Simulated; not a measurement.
Job for the program: R-wB97X-V/def2-TZVPPD on CH5N (SMILES CN) with ghost functions. Files ending in .json are basis or fitting sets from the Basis Set Exchange.

Input:
```yaml
crystal:
  periodic: [false, false, false]
  atoms:
    - {symbol: C, position_ang: [0.42266920, -0.08409219, -0.17174038]}
    - {symbol: N, position_ang: [-0.56392928, 0.64091677, 0.62844889]}
    - {symbol: H, position_ang: [0.01573767, -1.05905078, -0.44483626]}
    - {symbol: H, position_ang: [1.31075178, -0.26230605, 0.43577258]}
    - {symbol: H, position_ang: [0.73302948, 0.42346912, -1.09424791]}
    - {symbol: H, position_ang: [-1.41733207, 0.79590041, 0.10579976]}
    - {symbol: H, position_ang: [-0.21135666, 1.55009867, 0.90148183]}
basis:
  gaussian:
    orbitals: def2-TZVPPD.json
    ghost_atoms:
      - {symbol: Se, position_ang: [-0.34620592, -0.61314936, 3.48882096]}
      - {symbol: H, position_ang: [-0.80196858, -1.63993860, 2.54736572]}
      - {symbol: H, position_ang: [-0.22034970, -1.60486163, 4.57806796]}
hamiltonian:
  xc: {name: wB97X-V}
scf: {lower_state_search: off}
```

### Question
Give the final energy of this run.

### Answer
-95.8664 hartree.

### Question
How many basis functions does it have, and what does it roughly cost on one machine?

### Answer
250 functions; very roughly 5 core-seconds.
